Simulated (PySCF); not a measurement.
**N2H4 (hydrazine): levels of theory compared**

We compute a comparison of 6 runs (UPBE0/STO-3G, UMP2/STO-3G, CCSDT/STO-3G, CISD/STO-3G, CCSD(T)/STO-3G, FCI/STO-3G) of N2H4 (hydrazine). The job is set up through a Python script.

The calculation is run with PySCF 2.14.0.

2 further runs of the same task are left out: 2 set aside as unsound or not needed.

## Step 1: The molecule

N2H4 has 6 atoms, charge 0, and is taken as a singlet. SMILES: `NN`. The N1–H4 distance was set to 2.223 Å, away from the relaxed value. At this shape a bond of the SMILES string is far longer than usual.

Bond lengths: N1–N2 1.415 Å, N1–H3 1.014 Å, N2–H5 1.014 Å, N2–H6 1.011 Å. Angles: N1–N2–H5 112.7°, N1–N2–H6 108.2°, N2–N1–H3 112.7°, H5–N2–H6 108.3°.

## Step 2: A single-point energy at UPBE0/STO-3G (run 1)

The input, mol.xyz:

```xyz
6
H4N2
N     -0.823687     0.078930     0.818244
N     -0.241287     1.364430     0.712244
H     -1.764787     0.043030     0.441844
H      0.438700    -1.352200    -0.322700
H     -0.584687     1.885330    -0.087356
H     -0.467087     1.883530     1.549444
```

The input, calc.py:

```python
from pyscf import gto, dft

system = gto.M(
    atom='mol.xyz',
    charge=0,
    max_memory=1860,
    verbose=3,
    basis='sto-3g',
)

myscf = dft.UKS(system)
myscf.xc = 'pbe0'
myscf.grids.level = 5
myscf.conv_tol = 1e-10
myscf.kernel()
if not myscf.converged:
    myscf = myscf.newton().run(myscf.mo_coeff, myscf.mo_occ)
for _ in range(3):
    mo, _, stable, _ = myscf.stability(return_status=True)
    if stable:
        break
    myscf.kernel(myscf.make_rdm1(mo, myscf.mo_occ))

e_tot = myscf.e_tot
print('E = %.10f Eh' % e_tot)
```

Run with:

```console
OMP_NUM_THREADS=1 python calc.py
```

The log of the run:

```text
converged SCF energy = -110.037037549654  <S^2> = 6.2740924e-12  2S+1 = 1
<class 'pyscf.dft.uks.UKS'> wavefunction has an internal instability
converged SCF energy = -110.085493593669  <S^2> = 0.90003053  2S+1 = 2.1447895
<class 'pyscf.dft.uks.UKS'> wavefunction is stable in the internal stability analysis
E = -110.0854935937 Eh
```

Wall time 15 s (1 thread of Arm Neoverse V2, shared host); peak memory 0.38 GiB.

## Step 3: The energy at UMP2/STO-3G (run 2)

The input, job.py:

```python
from pyscf import gto, mp

system = gto.M(
    atom='''
N     -1.556543     0.149156     1.546257
N     -0.455966     2.578399     1.345946
H     -3.334964     0.081315     0.834964
H      0.829023    -2.555288    -0.609815
H     -1.104898     3.562757    -0.165079
H     -0.882667     3.559356     2.928025
''',
    max_memory=1860,
    unit='bohr',
    basis='sto-3g',
    charge=0,
    verbose=3,
)

mf = system.UHF()
mf.conv_tol = 1e-10
mf.kernel()
if not mf.converged:
    mf = mf.newton().run(mf.mo_coeff, mf.mo_occ)
for _ in range(3):
    mo, _, stable, _ = mf.stability(return_status=True)
    if stable:
        break
    mf.kernel(mf.make_rdm1(mo, mf.mo_occ))

pt = mp.MP2(mf, frozen=2).run()
etot = pt.e_tot
print('E(%s) = %.9f' % ('MP2', etot))
```

Run with:

```console
OMP_NUM_THREADS=1 python job.py
```

The log of the run:

```text
converged SCF energy = -109.438833799809  <S^2> = 8.6392937e-10  2S+1 = 1
<class 'pyscf.scf.uhf.UHF'> wavefunction has an internal instability
converged SCF energy = -109.601006632478  <S^2> = 0.97400933  2S+1 = 2.2126991
<class 'pyscf.scf.uhf.UHF'> wavefunction is stable in the internal stability analysis
E(UMP2) = -109.675248924913  E_corr = -0.0742422924351669
E(SCS-UMP2) = -109.683612283464  E_corr = -0.0826056509862217
E(MP2) = -109.675248925
```

Run time: 0.7 s. Hardware: 1 thread of Arm Neoverse V2, shared host; peak memory 0.11 GiB.

Runs 3 to 5 aren't shown in full; the table further down has their settings and results.

## Step 4: The energy at FCI/STO-3G (run 6)

The input, calc.py:

```python
from pyscf import gto, scf, mcscf
from pyscf import fci

system = gto.M(
    atom=[
    ('N', (-0.823687, 0.078930, 0.818244)),
    ('N', (-0.241287, 1.364430, 0.712244)),
    ('H', (-1.764787, 0.043030, 0.441844)),
    ('H', (0.438700, -1.352200, -0.322700)),
    ('H', (-0.584687, 1.885330, -0.087356)),
    ('H', (-0.467087, 1.883530, 1.549444)),
],
    spin=0,
    charge=0,
    basis='sto-3g',
    verbose=3,
    max_memory=1860,
)

mf = scf.RHF(system)
mf.conv_tol = 1e-10
mf.kernel()
if not mf.converged:
    mf = mf.newton().run(mf.mo_coeff, mf.mo_occ)

cas = mcscf.CASCI(mf, mf.mo_coeff.shape[-1] - 2, (system.nelec[0] - 2, system.nelec[1] - 2))  # full CI above the frozen core
cas.fcisolver = fci.direct_spin0.FCI(system)  # even spin states alone
cas.kernel()
print('<S^2> = %.4f' % cas.fcisolver.spin_square(cas.ci, cas.ncas, cas.nelecas)[0])
e_tot = cas.e_tot
print('E(%s) = %.9f' % ('FCI', e_tot))
```

Run with:

```console
OMP_NUM_THREADS=1 python calc.py
```

The log of the run:

```text
converged SCF energy = -109.438833851147
CASCI E = -109.712464685493  E(CI) = -45.7063886934137  S^2 = 0.0000000
<S^2> = 0.0000
E(FCI) = -109.712464685
```

Run time: 11 s. Hardware: 1 thread of Arm Neoverse V2, shared host; peak memory 0.25 GiB.

## Step 5: All runs side by side

```tsv
run	level	integration grid	frozen core orbitals	energy (Eh)	dipole moment (D) of the reference	HOMO energy (eV)	LUMO energy (eV)	wall time
1	UPBE0/STO-3G	5	–	-110.085494	2.87	-3.94	1.59	15 s
2	UMP2/STO-3G	–	2	-109.675249	2.91	-8.57	8.48	0.7 s
3	CCSDT/STO-3G	–	2	-109.711938	2.71	-5.99	3.24	0.99 s
4	CISD/STO-3G	–	2	-109.674566	2.71	-5.99	3.24	0.58 s
5	CCSD(T)/STO-3G	–	2	-109.712569	2.71	-5.99	3.24	0.77 s
6	FCI/STO-3G	–	2	-109.712465	2.71	-5.99	3.24	11 s
```

## Step 6: What came out

```
                                          quantity          value
                               run 6: total energy  -109.71246 Eh
       run 6: dipole moment (Hartree–Fock density)         2.71 D
        run 6: HOMO energy (Hartree–Fock orbitals)       -5.99 eV
        run 6: LUMO energy (Hartree–Fock orbitals)        3.24 eV
      run 6: HOMO–LUMO gap (Hartree–Fock orbitals)        9.23 eV
run 6: correlation energy (2 core orbitals frozen)     -273.6 mEh
```

Against full CI in this basis: UMP2 +37.2 mEh; CCSDT +0.5 mEh; CISD +37.9 mEh; CCSD(T) -0.1 mEh. In run 5 the T1 diagnostic is large, so a single reference may not serve. In runs 1, 2, 3, 4, 5, 6 the basis is minimal, so the values are rough. In runs 4, 5 a closed-shell determinant meets a far-stretched bond, which it describes badly. Spin contamination of the reference: run 2 ⟨S²⟩ = 0.97, run 1 ⟨S²⟩ = 0.90. Where it is this large, the reference is a mixture of spin states, and values that rest on it are in doubt. All runs together took 29 s, the longest 15 s.
